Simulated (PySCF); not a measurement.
C5H6N: g tensor and hyperfine couplings

Species: C5H6N (doublet state).
Geometry (GFN2-xTB, Å), atoms numbered from 1 in this order:
```
atom  x, y, z in Å
C1     2.8612    0.3727   -0.0457
C2     1.5808    0.3482    0.1128
C3     0.2677    0.3139    0.2572
C4    -0.5131   -0.8667    0.1560
N5    -1.8066   -0.9436    0.3860
C6    -2.7127   -0.0493    0.2565
H7     3.3192    0.5420   -1.0098
H8     3.5450    0.2338    0.7795
H9    -0.2595    1.2330    0.4881
H10   -0.0129   -1.8096   -0.0181
H11   -2.5851    0.8754   -0.3037
H12   -3.6828   -0.2504    0.6799
```

The hyperfine couplings belong to this conformer and change with its torsions.

Identity: `C=[C]/C=C/N=C` [radical].

The calculation used UKS B3LYP, pcH-1 on C H N, non-relativistic, mean-field spin-orbit, GIAO (PySCF 2.14.0). The structure is a single GFN2-xTB conformer in the gas phase; no vibrational or solvent corrections. Couplings are sensitive to structure, and on GFN2-xTB geometries they can be far from those on DFT ones. The frame is twisted about the C4–N5 bond at this geometry (dihedral C3–C4–N5–C6 = 29°); couplings at other torsion angles weren't computed. Stability of the SCF solution: not tested. ⟨S²⟩ is 0.777 where a pure state has 0.75.

| Property | Result |
| --- | --- |
| g1, g2, g3 | 2.00168, 2.00235, 2.00257 |
| g_iso | 2.00220 |
| Form of g | rhombic: the two nearest values differ by 24 % of g3 − g1 |
| ⟨S²⟩ | 0.7773 (exact 0.7500) |
| α and β electrons | 22, 21 |

Hyperfine couplings atom by atom, in G; T1 to T3 are the principal values of the dipolar part (MHz turned into gauss with g_iso; 10 G = 1 mT):

```tsv
atom	isotope	a_iso	T1	T2	T3	Mulliken spin population
C1	13C	-8.5	-1.9	0.4	1.5	-0.06
C2	13C	10.7	-11.4	-8.7	20.1	0.36
C3	13C	-12.5	-7.3	3.0	4.4	-0.17
C4	13C	19.1	-15.0	-14.5	29.5	0.50
N5	14N	2.5	-5.6	0.6	5.1	-0.07
C6	13C	19.4	-12.9	-12.2	25.1	0.44
H7	1H	23.3	-0.8	-0.4	1.3	0.03
H8	1H	23.5	-0.8	-0.4	1.3	0.03
H9	1H	3.7	-1.8	-0.6	2.4	0.01
H10	1H	-8.5	-6.3	-1.2	7.5	-0.02
H11	1H	-7.3	-5.2	-0.6	5.8	-0.01
H12	1H	-9.4	-6.0	-0.8	6.8	-0.02
```

The Mulliken spin populations are largest on C4 (+0.50), C6 (+0.44), C2 (+0.36) and C3 (-0.17). Three atoms exceed +0.15.

C2, the radical centre as drawn in `C=[C]/C=C/N=C`, holds a spin population of +0.36 out of 1.

Axes: g1 points within 8° of the C2–C3 bond and g2 points within 13° of the C6–H11 bond.

Under fast tumbling the dipolar parts average out, and these isotropic splittings remain (the largest six): 1 × 1H (H8, I = 1/2, 2 lines) with 2.35 mT, 1 × 1H (H7, I = 1/2, 2 lines) with 2.33 mT, 1 × 1H (H12, I = 1/2, 2 lines) with 0.94 mT, 1 × 1H (H10, I = 1/2, 2 lines) with 0.85 mT, 1 × 1H (H11, I = 1/2, 2 lines) with 0.73 mT and 1 × 1H (H9, I = 1/2, 2 lines) with 0.37 mT.

H7 and H8 aren't averaged: C1 is flat or nearly so (angle sum 360°), and its turn about the short C1–C2 bond (1.29 Å) is taken as slow.

The 13C coupling of C6 (54.5 MHz) shows only in satellite lines or after enrichment, since that isotope makes up about 1.07 % of natural carbon.

Run time: the PySCF run behind this (12 atoms in its input) took 31 s on one thread of Arm Neoverse V2, with a peak memory of 0.71 GiB. The host was shared with other jobs.
